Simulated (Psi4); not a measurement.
# CAM-B3LYP/cc-pVQZ (sweep point 3) run of [SiH3]+ (SMILES [SiH3+])

Aim: the vertical ionisation energy of [SiH3]+ at CAM-B3LYP/cc-pVQZ (sweep point 3), from 2 runs. 

Program for the calculation: Psi4 1.11.

## 1. The molecule

[SiH3]+: 4 atoms, total charge +1, spin state singlet. As SMILES, `[SiH3+]`. Geometry: relaxed at PBE0-D4/def2-TZVP.

Bond lengths: Si1–H2 1.472 Å, Si1–H3 1.472 Å, Si1–H4 1.472 Å. Angles: H2–Si1–H3 120.0°, H2–Si1–H4 120.0°, H3–Si1–H4 120.0°.

## 2. The energy at CAM-B3LYP/cc-pVQZ (sweep point 3)

h3si.dat reads:

```
memory 1.6 GB

molecule geom {
  1 1
  Si     0.00000000     0.00000000     0.00000000
  H      1.29805288     1.27632102     2.10326518
  H     -0.22374357    -2.77260617    -0.01870829
  H     -1.07430930     1.49609617    -2.08455689
  units bohr
  symmetry c1
}

set {
  reference rks
  puream true
  scf_type pk
  dft_radial_points 99
  dft_spherical_points 590
}

energy("cam-b3lyp/cc-pVQZ")
```

Command:

```bash
$ psi4 -i h3si.dat -o h3si.out -n 1
```

h3si.out:

```text
[...]
  Running in c1 symmetry.
[...]
  Nuclear repulsion =   15.721450090916820
[...]
  Multiplicity = 1
[...]
  Nalpha       = 8
  Nbeta        = 8
[...]
    Number of basis functions: 149
[...]
   @RKS iter   1:  -290.93882789218367   -1.30564e-01   8.04577e-04 DIIS/ADIIS
[...]
   @RKS iter   6:  -290.94711145867234   -3.79184e-08   7.47920e-08 DIIS
[...]
    Orbital Energies [Eh]
    ---------------------
    Doubly Occupied:
       1A    -66.560893     2A     -5.699364     3A     -4.067163
       4A     -4.054389     5A     -4.054389     6A     -0.893754
       7A     -0.703493     8A     -0.703484
[...]
  @RKS Final Energy:  -290.94711145867234
   => Energetics <=
    Nuclear Repulsion Energy =             15.7214500909168198
    One-Electron Energy =                -428.5303870909102102
    Two-Electron Energy =                 138.2758771508301550
    DFT Exchange-Correlation Energy =     -16.4140516095091300
    Empirical Dispersion Energy =           0.0000000000000000
    VV10 Nonlocal Energy =                  0.0000000000000000
    Total Energy =                       -290.9471114586723388
[...]
 Multipole Moments:
 ------------------------------------------------------------------------------------
     Multipole            Electronic (a.u.)      Nuclear  (a.u.)        Total (a.u.)
 ------------------------------------------------------------------------------------
 L = 1.  Multiply by 2.5417464519 to convert [e a0] to [Debye]
 Dipole X            :         -0.0000022            0.0000000           -0.0000022
 Dipole Y            :          0.0001216           -0.0000845            0.0000370
 Dipole Z            :         -0.0000052            0.0000000           -0.0000052
 Magnitude           :                                                    0.0000375
[...]
```

It took 49 s on 1 thread of Intel Xeon Platinum 8259CL at 2.50GHz (Skylake/Cascade Lake), shared host; peak memory 1.4 GiB.

## 3. Doublet [SiH3]2+

input.inp reads:

```
memory 1600 mb

molecule {
  2 2
  Si     0.00000000     0.00000000     0.00000000
  H      1.29805288     1.27632102     2.10326518
  H     -0.22374357    -2.77260617    -0.01870829
  H     -1.07430930     1.49609617    -2.08455689
  units au
  symmetry c1
}

set basis cc-pVQZ
set reference uks
set puream true
set scf_type pk
set dft_radial_points 99
set dft_spherical_points 590
set maxiter 100

e = energy('cam-b3lyp')
```

Command:

```bash
$ psi4 -n 1 input.inp input.out
```

input.out:

```text
[...]
  Running in c1 symmetry.
[...]
  Nuclear repulsion =   15.721450090916820
[...]
  Multiplicity = 2
[...]
  Nalpha       = 8
  Nbeta        = 7
[...]
    Number of basis functions: 149
[...]
   @UKS iter   1:  -290.13825080061230    6.70013e-01   1.36357e-03 DIIS/ADIIS
[...]
   @UKS iter   7:  -290.18267471393636   -1.24753e-07   5.27481e-07 DIIS
[...]
   @S^2 Observed:                7.610652005E-01
[...]
    Orbital Energies [Eh]
    ---------------------
    Alpha Occupied:
       1A    -66.926156     2A     -6.059086     3A     -4.424079
       4A     -4.422405     5A     -4.410523     6A     -1.253981
       7A     -1.086227     8A     -1.017292
    Alpha Virtual:
       9A     -0.626571    10A     -0.489599    11A     -0.440511
      12A     -0.429571    13A     -0.325815    14A     -0.313330
      15A     -0.305941    16A     -0.266083    17A     -0.254554
      18A     -0.225315    19A     -0.126658    20A     -0.115546
      21A     -0.111659    22A     -0.089197    23A     -0.031810
      24A     -0.016129    25A      0.023224    26A      0.080280
[...]
  @UKS Final Energy:  -290.18267471393636
   => Energetics <=
    Nuclear Repulsion Energy =             15.7214500909168198
    One-Electron Energy =                -422.6042141597844193
    Two-Electron Energy =                 132.9071192630833593
    DFT Exchange-Correlation Energy =     -16.2070299081521618
    Empirical Dispersion Energy =           0.0000000000000000
    VV10 Nonlocal Energy =                  0.0000000000000000
    Total Energy =                       -290.1826747139363647
[...]
 Multipole Moments:
 ------------------------------------------------------------------------------------
     Multipole            Electronic (a.u.)      Nuclear  (a.u.)        Total (a.u.)
 ------------------------------------------------------------------------------------
 L = 1.  Multiply by 2.5417464519 to convert [e a0] to [Debye]
 Dipole X            :         -0.0522512            0.0000000           -0.0522512
 Dipole Y            :         -0.4710660           -0.0000845           -0.4711505
 Dipole Z            :         -0.0281204            0.0000000           -0.0281204
 Magnitude           :                                                    0.4748724
[...]
```

Run time: 71 s. Hardware: 1 thread of Intel Xeon Platinum 8259CL at 2.50GHz (Skylake/Cascade Lake), shared host; peak memory 1.4 GiB.

## 4. Summary of results

At CAM-B3LYP/cc-pVQZ (sweep point 3):

| quantity | value |
| --- | --- |
| singlet [SiH3]+: total energy | -290.94711 Eh |
| singlet [SiH3]+: HOMO energy | -19.14 eV |
| singlet [SiH3]+: LUMO energy | -9.12 eV |
| singlet [SiH3]+: HOMO–LUMO gap | 10.02 eV |
| doublet [SiH3]2+: total energy | -290.18267 Eh |
| doublet [SiH3]2+: HOMO energy (highest over α and β) | -26.80 eV |
| doublet [SiH3]2+: LUMO energy (lowest over α and β) | -22.43 eV |
| doublet [SiH3]2+: ⟨S²⟩ | 0.761 |
| vertical ionisation energy (to the doublet dication) | 20.801 eV |

What this shows: The vertical ionisation energy comes to 20.80 eV (2007 kJ/mol). The negative HOMO energy of the first species, 19.14 eV, lies 1.66 eV below that difference.
